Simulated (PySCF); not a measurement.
Isomers of C4H5FO. Method used: TDDFT wB97X-D/def2-SVPD, vertical, gas phase, core orbitals frozen in the response (PySCF). Geometries: PBE0-D3(BJ)/def2-SVP; one conformer of each isolated species. Triplets are in the Tamm–Dancoff approximation.

A. `C=C(C=O)CF`
B. `O[C@H]1CC=C1F`
C. `F[C@@H]1C=COC1`

Lowest singlet levels (six at most, fewer where fewer were computed) with oscillator strengths:

1. 178 nm (f 0.134); 176 nm (f 0.010); 166 nm (f 0.056); 159 nm (f 0.002); 158 nm (f 0.007); 150 nm (f 0.059); T1 4.46 eV
2. 317 nm (f 0.000); 203 nm (f 0.332); 174 nm (f 0.000); 164 nm (f 0.001); 160 nm (f 0.049); 156 nm (f 0.044); T1 3.41 eV
3. 195 nm (f 0.172); 180 nm (f 0.035); 159 nm (f 0.003); 154 nm (f 0.011); 151 nm (f 0.012); 150 nm (f 0.012); T1 4.18 eV

Problem. Which spectrum belongs to which structure?

Solution. 1 = B, 2 = A, 3 = C.
- A: S1 at 3.91 eV, HOMO→LUMO (94%); Löwdin shares by element: HOMO oxygen 60%, carbon 25% or more, hydrogen 9% or more; LUMO carbon 66% or more, oxygen 23%; HOMO -9.86 and LUMO -0.29 eV; point group Cs, 2 of its 6 listed states under f = 0.0005.
- B: S1 at 6.98 eV, HOMO→LUMO (89%); Löwdin shares by element: HOMO carbon 72% or more, fluorine 12% (atoms not listed hold the other 16%); LUMO carbon 51% or more, oxygen 17% (atoms not listed hold the other 32%); HOMO -9.23 and LUMO 1.83 eV.
- C: S1 at 6.37 eV, HOMO→LUMO (95%); Löwdin shares by element: HOMO carbon 59% or more, oxygen 27%; LUMO carbon 64% or more, oxygen 10% (atoms not listed hold the other 26%); HOMO -8.82 and LUMO 1.84 eV.

Cost: 3 timed runs behind this (TDDFT wB97X-D/def2-SVPD; inputs of 11 atoms) needed 37 to 81 s of wall time each, on one thread of Arm Neoverse V1 (where recorded). Some hosts were shared with other jobs.
